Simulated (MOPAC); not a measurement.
# PM7-HH run of C2H5N (N-methylmethanimine)

What is the vertical ionisation energy of C2H5N (N-methylmethanimine) at PM7-HH? 

Program for the calculation: MOPAC 23.2.5.

7 further runs of the same task are left out: 1 that didn't finish, 6 set aside as unsound or not needed.

## 1. The structure to begin with

C2H5N: 8 atoms, total charge 0, spin state singlet. SMILES: `C=NC`. The shape was relaxed beforehand at PM7-HH.

Bond lengths: C1–N2 1.279 Å, N2–C3 1.452 Å, C1–H4 1.096 Å, C1–H5 1.101 Å, C3–H6 1.116 Å, C3–H7 1.124 Å, C3–H8 1.124 Å. Angles: C1–N2–C3 121.3°, N2–C1–H4 127.2°, N2–C1–H5 117.1°, N2–C3–H6 115.3°, N2–C3–H7 106.9°, N2–C3–H8 107.0°, H4–C1–H5 115.8°, H6–C3–H7 109.6°, H6–C3–H8 109.6°, H7–C3–H8 108.3°.

## 2. Vibrational wavenumbers at PM7-HH

Input file mol.mop:

```
THERMO FORCE PM7-HH THREADS=1 AUX(PRECISION=6)
C2H5N frequencies
C=NC
C     -0.738379 +1     0.766249 +1    -0.795898 +1
N      0.423264 +1     0.299875 +1    -0.534931 +1
C      0.643392 +1    -0.592288 +1     0.589362 +1
H     -1.667564 +1     0.573557 +1    -0.248448 +1
H     -0.825399 +1     1.436642 +1    -1.665453 +1
H     -0.265608 +1    -0.837729 +1     1.187998 +1
H      1.087644 +1    -1.537442 +1     0.174944 +1
H      1.408922 +1    -0.103244 +1     1.250645 +1
```

On the command line:

```console
$ mopac mol.mop
```

mol.out:

```text
MOPAC v23.2.5
PM7-HH CALCULATION RESULTS
[...]
           Empirical Formula: C2 H5 N  =     8 atoms
      MOLECULAR POINT GROUP   :   Cs
[...]
 DIPOLE           X         Y         Z       TOTAL
 POINT-CHG.    -0.627     1.212    -0.001     1.365
 HYBRID        -0.367     0.648     0.000     0.744
 SUM           -0.994     1.860    -0.001     2.109
          GRADIENT NORM =   0.07928
[...]
          ZERO POINT ENERGY      39.844 KCAL/MOL
[...]
 FREQUENCY           118.15         C 3 -- H 7         +30.8% (440.8%)      0.5%
[...]
 FREQUENCY           466.41         N 2 -- C 3         +21.2% (128.2%)      1.2%
[...]
 FREQUENCY          2631.39         C 3 -- H 6         +67.2% ( 85.1%)     99.6%
[...]
 FREQUENCY          2649.08         C 1 -- H 4         +56.4% ( 78.1%)     99.2%
[...]
 FREQUENCY          2771.45         C 1 -- H 5         +57.6% ( 74.0%)     97.1%
[...]
 FREQUENCY          2825.04         C 3 -- H 7         +34.4% ( 54.9%)     97.8%
[...]
   TEMP. (K)   PARTITION FUNCTION   H.O.F.    ENTHALPY  HEAT CAPACITY ENTROPY
                                   KCAL/MOL   CAL/MOLE    CAL/K/MOL  CAL/K/MOL
 298.00  VIB.     0.2776D+01                   778.2546     5.9738     4.6407
         ROT.     0.1221D+05                   888.2803     2.9808    21.6800
         INT.     0.3389D+05                  1666.5349     8.9547    26.3207
         TRA.     0.2732D+27                  1480.4672     4.9680    37.2048
         TOT.                       22.508    3147.0020    13.9227    63.5255
 200.00  VIB.     0.1833D+01                   326.1516     3.4052     2.8349
         ROT.     0.6712D+04                   596.1613     2.9808    20.4913
[...]
           FORCE CONSTANT IN CARTESIAN COORDINATES (Millidynes/A)
    ATOM   CHEMICAL       X               Y               Z
   NUMBER   SYMBOL  FORCE CONSTANT  FORCE CONSTANT  FORCE CONSTANT
      1       C       14.939136        6.553399        2.354825
      2       N       15.326642        6.187070        1.387373
      3       C        6.743935        7.294405        5.957784
      4       H        2.135882        2.808781        0.378540
      5       H        1.685543        3.321098        0.385096
      6       H        1.782222        3.148248        0.644127
      7       H        1.873046        0.781760        2.866527
      8       H        1.872542        0.781760        2.867031
[...]
 * JOB ENDED NORMALLY *
[...]
```

Wall time 0.18 s (1 thread of AMD EPYC 7R43 (Zen 3), shared host).

## 3. The doublet cation: a single-point energy at PM7-HH

Input file job.mop:

```
PM7-HH 1SCF CHARGE=1 DOUBLET DISP THREADS=1 AUX(PRECISION=6)
C2H5N

C     -0.738379 1     0.766249 1    -0.795898 1
N      0.423264 1     0.299875 1    -0.534931 1
C      0.643392 1    -0.592288 1     0.589362 1
H     -1.667564 1     0.573557 1    -0.248448 1
H     -0.825399 1     1.436642 1    -1.665453 1
H     -0.265608 1    -0.837729 1     1.187998 1
H      1.087644 1    -1.537442 1     0.174944 1
H      1.408922 1    -0.103244 1     1.250645 1
```

On the command line:

```console
$ mopac job.mop
```

job.out:

```text
MOPAC v23.2.5
PM7-HH CALCULATION RESULTS
[...]
           Empirical Formula: C2 H5 N  =     8 atoms
      MOLECULAR POINT GROUP   :   Cs
[...]
     SCF FIELD WAS ACHIEVED
[...]
                              SUM =        244.16422 KCAL/MOL = FINAL HEAT OF FORMATION
          TOTAL ENERGY            =       -489.09305 EV
          ELECTRONIC ENERGY       =      -1416.69607 EV
          CORE-CORE REPULSION     =        927.60302 EV
          COSMO AREA              =         87.70 SQUARE ANGSTROMS
          COSMO VOLUME            =         69.58 CUBIC ANGSTROMS
          IONIZATION POTENTIAL    =         18.076286 EV
          ALPHA SOMO LUMO (EV)    =        -18.425 -6.568
          BETA  SOMO LUMO (EV)    =        -18.076 -9.203
          NO. OF ALPHA ELECTRONS  =          9
          NO. OF BETA  ELECTRONS  =          8
          MOLECULAR WEIGHT        =         43.0682         POINT GROUP:  Cs
[...]
                             CARTESIAN COORDINATES
   1    C       -0.738379000     0.766249000    -0.795898000
   2    N        0.423264000     0.299875000    -0.534931000
   3    C        0.643392000    -0.592288000     0.589362000
   4    H       -1.667564000     0.573557000    -0.248448000
   5    H       -0.825399000     1.436642000    -1.665453000
   6    H       -0.265608000    -0.837729000     1.187998000
   7    H        1.087644000    -1.537442000     0.174944000
   8    H        1.408922000    -0.103244000     1.250645000
           Empirical Formula: C2 H5 N  =     8 atoms
      MOLECULAR POINT GROUP   :   Cs
[...]
              NET ATOMIC CHARGES AND DIPOLE CONTRIBUTIONS
  ATOM NO.   TYPE          CHARGE      No. of ELECS.   s-Pop       p-Pop
    1          C          -0.034205        4.0342     1.14428     2.88992
    2          N           0.127921        4.8721     1.60706     3.26502
    3          C          -0.305935        4.3059     1.09318     3.21275
    4          H           0.268580        0.7314     0.73142
    5          H           0.249963        0.7500     0.75004
    6          H           0.236705        0.7633     0.76329
    7          H           0.228591        0.7714     0.77141
    8          H           0.228379        0.7716     0.77162
 DIPOLE           X         Y         Z       TOTAL
 POINT-CHG.    -1.773    -0.009     0.564     1.861
 HYBRID         0.284     0.155    -0.297     0.439
 SUM           -1.489     0.146     0.268     1.520
[...]
                    (S**2)  =    0.811777
[...]
 * JOB ENDED NORMALLY *
[...]
```

Wall time 0.06 s (1 thread of AMD EPYC 7R43 (Zen 3), shared host).

## 4. Outcome

At PM7-HH:

| quantity | value |
| --- | --- |
| run 2, PM7-HH: heat of formation | 22.5 kcal/mol |
| run 2, PM7-HH: lowest harmonic wavenumber | 118 cm⁻¹ |
| run 2, PM7-HH: highest harmonic wavenumber | 2825 cm⁻¹ |
| run 2, PM7-HH: zero-point energy | 166.7 kJ/mol |
| doublet cation: total energy | -17.97384 Eh |
| doublet cation: HOMO energy (over α and β) | -18.08 eV |
| doublet cation: LUMO energy (over α and β) | -9.20 eV |
| doublet cation: dispersion energy | -0.57 kJ/mol |
| doublet cation: heat of formation | 244.2 kcal/mol |
| doublet cation: ⟨S²⟩ | 0.812 |
| vertical ionisation energy (to the doublet cation) | 9.612 eV |

In words: Removing an electron at fixed nuclei costs 9.61 eV (927 kJ/mol). All 18 modes (run 2, PM7-HH) are real, so the shape is a minimum at this level.
